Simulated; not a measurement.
Input file for the program: R-CCSD(T)/aug-cc-pV(T+d)Z on H2S (SMILES S). Files ending in .json are basis or fitting sets from the Basis Set Exchange.

Input:
```yaml
crystal:
  periodic: [false, false, false]
  atoms:
    - {symbol: S, position_ang: [0.11707214, -0.62044738, 0.19740103]}
    - {symbol: H, position_ang: [0.56597115, 0.62354368, -0.03293470]}
    - {symbol: H, position_ang: [-1.16582462, -0.24740611, 0.06577021]}
basis:
  gaussian:
    orbitals: aug-cc-pV_T+d_Z.json
magnetization: {spin_polarized: false}
correlation: {method: ccsd_t, electrons: outside_noble_gas}
scf: {lower_state_search: off}
```

Program output:

```
WARN dft: RAYON_NUM_THREADS=1 ignored (pool sized by the plan → 1); use --threads N
Functional definition: HF
these checks for a lower state are left out or cut short: stability, starts, cluster_reference, orbital_swaps, neighbouring_geometries, increment
integrals: 0.11 GiB planned
568 factors; integrals over basis functions are off by at most 9.7e-4 eV
mean field: 0.14 GiB planned
mean field evaluation 1: about -10849.0309 eV, gradient 1.1e1 eV
mean field evaluation 2: about -10849.0325 eV, gradient 1.1e1 eV
mean field evaluation 4: about -10849.5961 eV, gradient 1.4e0 eV
mean field evaluation 8: about -10849.6106 eV, gradient 2.6e-5 eV
mean field -10849.61062028 eV, -398.7158361651 hartree, gradient 2.9e-6 eV, S^2 0.000000; 0 other end points of the search recorded, 0 dependent functions left out
5 core orbitals not correlated
reference -10849.61062028 eV, -398.7158361651 hartree; 4, 4 occupied and 92, 92 virtual orbitals, 568 factors
second order -5.30867981 eV of doubles, -0.00000000 eV of singles
coupled cluster: 0.28 GiB planned
cycle   1  -5.78118090 eV  change   -4.7e-1 eV  update   5.0e-2
cycle   2  -5.95173501 eV  change   -1.7e-1 eV  update   1.6e-2
cycle   3  -5.96259661 eV  change   -1.1e-2 eV  update   4.3e-3
cycle   4  -5.96158737 eV  change    1.0e-3 eV  update   1.3e-3
cycle   5  -5.96111929 eV  change    4.7e-4 eV  update   3.1e-4
cycle   6  -5.96105668 eV  change    6.3e-5 eV  update   1.0e-4
cycle   7  -5.96106215 eV  change   -5.5e-6 eV  update   2.8e-5
cycle   8  -5.96105960 eV  change    2.6e-6 eV  update   8.1e-6
perturbative correction -0.23688762 eV, -0.0087054596 hartree
Total energy: -10855.80856751 eV, -398.9436065246 hartree
Checks for a lower state left out: stability, starts, cluster_reference, orbital_swaps, neighbouring_geometries, increment
```

The calculation finished and met its thresholds.

Cost: very roughly 1.1 core-seconds.
